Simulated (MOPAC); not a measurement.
**C3H5 (cyclopropyl) at PM6-D3**

What is the adiabatic ionisation energy of C3H5 (cyclopropyl) at PM6-D3? 

Program for the calculation: MOPAC 23.2.5.

10 further runs of the same task are left out: 10 set aside as unsound or not needed.

## 1. The molecule

The species is C3H5 (8 atoms), meant as a doublet with charge 0. As SMILES, `[CH]1CC1`. All atoms were displaced at random from a relaxed shape. The run starts from this shape.

Bond lengths: C1–C2 1.451 Å, C1–C3 1.463 Å, C2–C3 1.537 Å, C1–H4 1.068 Å, C2–H5 1.100 Å, C2–H6 1.086 Å, C3–H7 1.061 Å, C3–H8 1.100 Å. Some angles: C1–C2–C3 58.6°, C2–C1–C3 63.7°, C1–C3–C2 57.8°, C1–C2–H5 119.5°, C1–C2–H6 120.3°, C3–C2–H5 118.8°, C3–C2–H6 116.8°, C2–C1–H4 131.6°, C3–C1–H4 133.2°, C1–C3–H7 121.0°.

## 2. A structure relaxation at PM6-D3

Input file input.mop:

```
DISP UHF GNORM=0.01 PRECISE DOUBLET GRADIENTS CYCLES=300 PM6-D3 AUX(PRECISION=9) THREADS=1


C     -0.926678    -0.245347    -0.207561
C      0.017313     0.754363     0.254607
C      0.436560    -0.709707     0.050306
H     -1.559715    -0.279228    -1.066988
H      0.388841     1.514667    -0.448312
H     -0.022378     1.113646     1.278714
H      0.667721    -1.270882     0.920489
H      1.081471    -0.937810    -0.811672
```

The run is started by

```
$ mopac input.mop
```

input.out:

```text
MOPAC v23.2.5
PM6-D3 CALCULATION RESULTS

 *  PM6-D3     - CORRECT DISPERSION USING D3 METHOD
 *  DOUBLET    - SPIN STATE DEFINED AS A DOUBLET
 *  UHF        - UNRESTRICTED HARTREE-FOCK CALCULATION
 *  PRECISE    - TIGHTER CRITERIA TO BE USED
 *  THREADS=1  - MULTI-THREADING NOT USED
 *  CYCLES=    - DO A MAXIMUM OF 300 STEPS
 *  GNORM      - EXIT WHEN GRADIENT NORM DROPS BELOW 0.010
 *  AUX        - OUTPUT AUXILIARY INFORMATION
 *  GRADIENTS  - ALL GRADIENTS TO BE PRINTED
 *  DISP       - PRINT DISPERSION AND HYDROGEN BOND ENERGIES
DISP UHF GNORM=0.01 PRECISE DOUBLET GRADIENTS CYCLES=300 PM6-D3 AUX(PRECISION=9) THREADS=1

   ATOM   CHEMICAL          X               Y               Z
  NUMBER   SYMBOL      (ANGSTROMS)     (ANGSTROMS)     (ANGSTROMS)

     1       C         -0.92667800  *  -0.24534700  *  -0.20756100  *
     2       C          0.01731300  *   0.75436300  *   0.25460700  *
     3       C          0.43656000  *  -0.70970700  *   0.05030600  *
     4       H         -1.55971500  *  -0.27922800  *  -1.06698800  *
     5       H          0.38884100  *   1.51466700  *  -0.44831200  *
     6       H         -0.02237800  *   1.11364600  *   1.27871400  *
     7       H          0.66772100  *  -1.27088200  *   0.92048900  *
     8       H          1.08147100  *  -0.93781000  *  -0.81167200  *

          CARTESIAN COORDINATES

    NO.       ATOM           X           Y           Z

     1         C         -0.9267     -0.2453     -0.2076
     2         C          0.0173      0.7544      0.2546
     3         C          0.4366     -0.7097      0.0503
     4         H         -1.5597     -0.2792     -1.0670
     5         H          0.3888      1.5147     -0.4483
     6         H         -0.0224      1.1136      1.2787
     7         H          0.6677     -1.2709      0.9205
     8         H          1.0815     -0.9378     -0.8117

           Empirical Formula: C3 H5  =     8 atoms

      MOLECULAR POINT GROUP   :   C1

 DOUBLET STATE CALCULATION

          UHF CALCULATION, NO. OF ALPHA ELECTRONS =    9
                           NO. OF BETA  ELECTRONS =    8

          Geometry optimization using EF

          DIAGONAL MATRIX USED AS START HESSIAN

 CYCLE:     1 TIME:   0.008 TIME LEFT:  2.00D  GRAD.:    52.071 HEAT:  54.11202
 CYCLE:     2 TIME:   0.000 TIME LEFT:  2.00D  GRAD.:    82.427 HEAT:  54.01879
 CYCLE:     3 TIME:   0.000 TIME LEFT:  2.00D  GRAD.:    52.931 HEAT:  52.71860
 CYCLE:     4 TIME:   0.008 TIME LEFT:  2.00D  GRAD.:    53.589 HEAT:  52.26767
 CYCLE:     5 TIME:   0.000 TIME LEFT:  2.00D  GRAD.:    22.845 HEAT:  51.20203
 CYCLE:     6 TIME:   0.000 TIME LEFT:  2.00D  GRAD.:    43.374 HEAT:  51.19546
 CYCLE:     7 TIME:   0.000 TIME LEFT:  2.00D  GRAD.:    17.982 HEAT:  50.42844
 CYCLE:     8 TIME:   0.008 TIME LEFT:  2.00D  GRAD.:    18.242 HEAT:  50.25568
 CYCLE:     9 TIME:   0.000 TIME LEFT:  2.00D  GRAD.:    15.523 HEAT:  49.95926
 CYCLE:    10 TIME:   0.000 TIME LEFT:  2.00D  GRAD.:    15.658 HEAT:  49.50898
 CYCLE:    11 TIME:   0.000 TIME LEFT:  2.00D  GRAD.:    12.291 HEAT:  49.13064
 CYCLE:    12 TIME:   0.000 TIME LEFT:  2.00D  GRAD.:     7.694 HEAT:  49.02588
 CYCLE:    13 TIME:   0.000 TIME LEFT:  2.00D  GRAD.:     5.711 HEAT:  48.97715
 CYCLE:    14 TIME:   0.008 TIME LEFT:  2.00D  GRAD.:     3.479 HEAT:  48.93598
 CYCLE:    15 TIME:   0.000 TIME LEFT:  2.00D  GRAD.:     3.079 HEAT:  48.89934
 CYCLE:    16 TIME:   0.000 TIME LEFT:  2.00D  GRAD.:     2.101 HEAT:  48.88031
 CYCLE:    17 TIME:   0.000 TIME LEFT:  2.00D  GRAD.:     1.139 HEAT:  48.87287
 CYCLE:    18 TIME:   0.000 TIME LEFT:  2.00D  GRAD.:     0.576 HEAT:  48.87108
 CYCLE:    19 TIME:   0.008 TIME LEFT:  2.00D  GRAD.:     0.411 HEAT:  48.87061
 CYCLE:    20 TIME:   0.000 TIME LEFT:  2.00D  GRAD.:     0.387 HEAT:  48.87026
 CYCLE:    21 TIME:   0.000 TIME LEFT:  2.00D  GRAD.:     0.396 HEAT:  48.86989
 CYCLE:    22 TIME:   0.000 TIME LEFT:  2.00D  GRAD.:     0.313 HEAT:  48.86964
 CYCLE:    23 TIME:   0.000 TIME LEFT:  2.00D  GRAD.:     0.152 HEAT:  48.86950
 CYCLE:    24 TIME:   0.000 TIME LEFT:  2.00D  GRAD.:     0.090 HEAT:  48.86947
 CYCLE:    25 TIME:   0.008 TIME LEFT:  2.00D  GRAD.:     0.059 HEAT:  48.86945
 CYCLE:    26 TIME:   0.000 TIME LEFT:  2.00D  GRAD.:     0.052 HEAT:  48.86944
 CYCLE:    27 TIME:   0.000 TIME LEFT:  2.00D  GRAD.:     0.033 HEAT:  48.86944
 CYCLE:    28 TIME:   0.000 TIME LEFT:  2.00D  GRAD.:     0.024 HEAT:  48.86944
 CYCLE:    29 TIME:   0.000 TIME LEFT:  2.00D  GRAD.:     0.005 HEAT:  48.86944

     GRADIENT =  0.00495 IS LESS THAN CUTOFF =  0.01000

 -------------------------------------------------------------------------------
 DISP UHF GNORM=0.01 PRECISE DOUBLET GRADIENTS CYCLES=300 PM6-D3 AUX(PRECISION=9) THREADS=1

     GEOMETRY OPTIMISED USING EIGENVECTOR FOLLOWING (EF).
     SCF FIELD WAS ACHIEVED

                              PM6-D3 CALCULATION

          FINAL HEAT OF FORMATION =         48.86944 KCAL/MOL =     204.46973 KJ/MOL

          TOTAL ENERGY            =      -9990.30312 KCAL/MOL = ELECTRONIC ENERGY + CORE-CORE REPULSION
          ENERGY OF ATOMS         =      10039.81970 KCAL/MOL
                              SUM =         49.51658 KCAL/MOL
          DISPERSION ENERGY       =         -0.64715 KCAL/MOL
                              SUM =         48.86944 KCAL/MOL = FINAL HEAT OF FORMATION

          TOTAL ENERGY            =       -433.22055 EV
          ELECTRONIC ENERGY       =      -1325.34451 EV
          CORE-CORE REPULSION     =        892.12397 EV
          COSMO AREA              =         85.77 SQUARE ANGSTROMS
          COSMO VOLUME            =         68.45 CUBIC ANGSTROMS

          GRADIENT NORM           =          0.00495          =       0.00175 PER ATOM
          IONIZATION POTENTIAL    =          9.275656 EV
          ALPHA SOMO LUMO (EV)    =         -9.276  2.637
          BETA  SOMO LUMO (EV)    =        -11.526  0.875
          NO. OF ALPHA ELECTRONS  =          9
          NO. OF BETA  ELECTRONS  =          8
          MOLECULAR WEIGHT        =         41.0725         POINT GROUP:  C2v

          MOLECULAR DIMENSIONS (Angstroms)

            Atom       Atom       Distance
            H     8    H     6     3.16765
            H     4    H     5     2.98392
            H     7    H     4     2.56695

          SCF CALCULATIONS        =         32

          WALL-CLOCK TIME         =      0.055 SECONDS
          COMPUTATION TIME        =      0.052 SECONDS

       FINAL  POINT  AND  DERIVATIVES

   PARAMETER     ATOM    TYPE            VALUE        GRADIENT
      1          1  C    CARTESIAN X    -0.879315     -0.000016  KCAL/ANGSTROM
      2          1  C    CARTESIAN Y    -0.214578      0.001817  KCAL/ANGSTROM
      3          1  C    CARTESIAN Z    -0.329480      0.002051  KCAL/ANGSTROM
      4          2  C    CARTESIAN X     0.035085     -0.001791  KCAL/ANGSTROM
      5          2  C    CARTESIAN Y     0.766027     -0.000651  KCAL/ANGSTROM
      6          2  C    CARTESIAN Z     0.253740     -0.001075  KCAL/ANGSTROM
      7          3  C    CARTESIAN X     0.449936      0.001900  KCAL/ANGSTROM
      8          3  C    CARTESIAN Y    -0.699981     -0.000184  KCAL/ANGSTROM
      9          3  C    CARTESIAN Z     0.038410     -0.000868  KCAL/ANGSTROM
     10          4  H    CARTESIAN X    -1.814358      0.000580  KCAL/ANGSTROM
     11          4  H    CARTESIAN Y    -0.420978     -0.001225  KCAL/ANGSTROM
     12          4  H    CARTESIAN Z    -0.725856     -0.000950  KCAL/ANGSTROM
     13          5  H    CARTESIAN X     0.473956      0.000313  KCAL/ANGSTROM
     14          5  H    CARTESIAN Y     1.545402      0.000021  KCAL/ANGSTROM
     15          5  H    CARTESIAN Z    -0.369241      0.000232  KCAL/ANGSTROM
     16          6  H    CARTESIAN X    -0.128738      0.000912  KCAL/ANGSTROM
     17          6  H    CARTESIAN Y     1.134593     -0.000642  KCAL/ANGSTROM
     18          6  H    CARTESIAN Z     1.266393      0.000557  KCAL/ANGSTROM
     19          7  H    CARTESIAN X     0.575672     -0.001212  KCAL/ANGSTROM
     20          7  H    CARTESIAN Y    -1.354729      0.001065  KCAL/ANGSTROM
     21          7  H    CARTESIAN Z     0.900753     -0.000347  KCAL/ANGSTROM
     22          8  H    CARTESIAN X     1.178382     -0.000686  KCAL/ANGSTROM
     23          8  H    CARTESIAN Y    -0.943949     -0.000201  KCAL/ANGSTROM
     24          8  H    CARTESIAN Z    -0.734884      0.000402  KCAL/ANGSTROM

   ATOM   CHEMICAL          X               Y               Z
  NUMBER   SYMBOL      (ANGSTROMS)     (ANGSTROMS)     (ANGSTROMS)

     1       C         -0.87931481  *  -0.21457809  *  -0.32948041  *
     2       C          0.03508458  *   0.76602655  *   0.25374049  *
     3       C          0.44993631  *  -0.69998130  *   0.03840990  *
     4       H         -1.81435803  *  -0.42097792  *  -0.72585577  *
     5       H          0.47395594  *   1.54540181  *  -0.36924136  *
     6       H         -0.12873843  *   1.13459268  *   1.26639252  *
     7       H          0.57567230  *  -1.35472903  *   0.90075261  *
     8       H          1.17838168  *  -0.94394868  *  -0.73488388  *

                             CARTESIAN COORDINATES

   1    C       -0.879314814    -0.214578088    -0.329480415
   2    C        0.035084580     0.766026549     0.253740493
   3    C        0.449936314    -0.699981302     0.038409901
   4    H       -1.814358026    -0.420977916    -0.725855770
   5    H        0.473955938     1.545401811    -0.369241361
   6    H       -0.128738427     1.134592676     1.266392517
   7    H        0.575672297    -1.354729033     0.900752614
   8    H        1.178381683    -0.943948679    -0.734883880

           Empirical Formula: C3 H5  =     8 atoms

      MOLECULAR POINT GROUP   :   C2v

          ALPHA EIGENVALUES
 -29.69388 -21.38233 -20.37985 -16.19690 -15.99590 -12.62912 -12.01516 -11.53484
  -9.27566   2.63655   4.34073   4.58348   5.51434   6.02959   6.03575   6.14482
   6.54027

           BETA EIGENVALUES
 -29.53902 -21.31307 -20.03653 -15.82040 -15.81912 -12.50520 -11.69909 -11.52575
   0.87459   2.80000   4.45381   4.98246   5.66726   6.06572   6.13728   6.19603
   6.72074

              NET ATOMIC CHARGES AND DIPOLE CONTRIBUTIONS

  ATOM NO.   TYPE          CHARGE      No. of ELECS.   s-Pop       p-Pop
    1          C          -0.195527        4.1955     1.12319     3.07234
    2          C          -0.315651        4.3157     1.07596     3.23969
    3          C          -0.315659        4.3157     1.07596     3.23970
    4          H           0.176484        0.8235     0.82352
    5          H           0.162589        0.8374     0.83741
    6          H           0.162588        0.8374     0.83741
    7          H           0.162588        0.8374     0.83741
    8          H           0.162589        0.8374     0.83741
 DIPOLE           X         Y         Z       TOTAL
 POINT-CHG.     0.192     0.042     0.081     0.213
 HYBRID         0.057     0.013     0.024     0.063
 SUM            0.249     0.055     0.106     0.276

          ATOMIC ORBITAL ELECTRON POPULATIONS

     Atom    s        px        py        pz
    1  C   1.12319   0.99632   1.04230   1.03372
    2  C   1.07596   1.11795   0.98468   1.13707
    3  C   1.07596   1.06441   1.02644   1.14885
    4  H   0.82352
    5  H   0.83741
    6  H   0.83741
    7  H   0.83741
    8  H   0.83741

                    (SZ)    =    0.500000
                    (S**2)  =    0.756626

          ATOMIC ORBITAL SPIN POPULATIONS

    Atom   Total    s     px     py     pz
         Atomic
    1  C  1.0614  0.027  0.138  0.107  0.790
    2  C -0.0591 -0.007 -0.035 -0.005 -0.012
    3  C -0.0591 -0.007 -0.039 -0.002 -0.011
    4  H -0.0290 -0.029
    5  H  0.0214  0.021
    6  H  0.0214  0.021
    7  H  0.0214  0.021
    8  H  0.0214  0.021

 *                    *
 * JOB ENDED NORMALLY *
 *                    *

 TOTAL JOB TIME:             0.05 SECONDS

 == MOPAC DONE ==
```

Run time: 0.08 s. Hardware: 1 thread of Arm Neoverse V1, shared host.

Step by step:

```tsv
step	energy from the first frame kept (eV)	largest force (eV/Å)
0	0.0000	1.5943
2	-0.0604	1.3830
4	-0.1262	0.5429
6	-0.1597	0.4189
8	-0.1801	0.4620
10	-0.2160	0.2705
12	-0.2227	0.1355
14	-0.2260	0.0774
16	-0.2272	0.0279
18	-0.2273	0.0090
20	-0.2273	0.0098
22	-0.2273	0.0032
24	-0.2273	0.0014
26	-0.2273	0.0007
28	-0.2273	0.0001
```

After the run. Bond lengths: C1–C2 1.462 Å, C1–C3 1.462 Å, C2–C3 1.539 Å, C1–H4 1.036 Å, C2–H5 1.090 Å, C2–H6 1.090 Å, C3–H7 1.090 Å, C3–H8 1.090 Å. Some angles: C1–C2–C3 58.3°, C2–C1–C3 63.5°, C1–C3–C2 58.3°, C1–C2–H5 120.2°, C1–C2–H6 120.2°, C3–C2–H5 119.5°, C3–C2–H6 119.5°, C2–C1–H4 148.3°, C3–C1–H4 148.3°, C1–C3–H7 120.2°.

[end of part 1 of 2]
